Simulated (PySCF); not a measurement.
Estimate the missing entries of this data sheet.

Species: nitrosyl chloride, ClNO.
Structure used (PBE0-D3(BJ)/def2-TZVP), in Å, numbered top down from 1:
```xyz
3
ClNO angstrom
O     -0.096    1.070    0.433
N     -0.578    0.147    0.004
Cl     0.681   -1.260   -0.455
```

| property | level | value |
| --- | --- | --- |
| point group | PBE0-D3(BJ)/def2-TZVP | ? |
| rotational constants A, B, C | PBE0-D3(BJ)/def2-TZVP | 90.026, 5.879, 5.518 GHz |
| dipole moment | CAM-B3LYP/aug-cc-pVTZ | 1.80 D |
| HOMO energy | CAM-B3LYP/aug-cc-pVTZ | -9.98 eV |
| LUMO energy | CAM-B3LYP/aug-cc-pVTZ | -2.46 eV |
| lowest singlet excitation | TDDFT CAM-B3LYP/aug-cc-pVTZ | 2.72 eV (456 nm, f = 0.000) |
| strongest line among the 10 lowest singlet transitions | TDDFT CAM-B3LYP/aug-cc-pVTZ | ? |
| lowest triplet excitation (Tamm–Dancoff) | TDA CAM-B3LYP/aug-cc-pVTZ | 1.95 eV |
| static isotropic polarisability | CAM-B3LYP/aug-cc-pVTZ | ? |
| electronic spatial extent ⟨r²⟩ about the centre of nuclear charge | CAM-B3LYP/aug-cc-pVTZ | ? |
| isotropic shieldings of nuclei other than C and H, by class | GIAO B97-2/pcSseg-2 | ? |

Gas-phase values; electronic properties from PySCF, density fitting. Geometry: PBE0-D3(BJ)/def2-TZVP; no solvent, vibrations or thermal averaging.

Q: Give the static isotropic polarisability.

A: 33.1 au.

Q: The point group?

A: Cs.

Q: The electronic spatial extent ⟨r²⟩ about the centre of nuclear charge?

A: 213 bohr².

Q: The strongest line among the 10 lowest singlet transitions?

A: S6 at 6.64 eV (187 nm, f = 0.463).

Q: The isotropic shieldings of nuclei other than C and H, by class?

A: -435 (N2), -766 (O1), -503 (Cl3) ppm.

The largest Löwdin shares of the HOMO are 0.45 on Cl3, 0.31 on N2 and 0.24 on O1. The polarisability is 4.91 Å³ as a volume (1 au = 0.148185 Å³), or 1.03 au for each of the 32 electrons. The largest Löwdin shares of the LUMO are 0.52 on N2, 0.39 on O1 and 0.09 on Cl3. With B = h/(8π²I), that is 505.379 GHz u Å² over I, the principal moments of inertia are 5.6, 86.0 and 91.6 u Å² (most abundant isotopes). 1 of the 10 computed singlets lies in the visible range (750 to 380 nm, 1.65 to 3.26 eV), with an oscillator strength of 0.000. In wavenumbers S1 is 21900 cm⁻¹ (1 eV = 8065.54 cm⁻¹).

Wall times with 3 atoms in the input: B97-2/pcSseg-2 NMR shielding, 2 s; TDDFT CAM-B3LYP/aug-cc-pVTZ, 4.4 s; PBE0-D3(BJ)/def2-TZVP geometry optimisation, 9 s. They ran on one thread of Arm Neoverse V2. This isn't a like-for-like benchmark. The hosts were shared, so the times are rough.
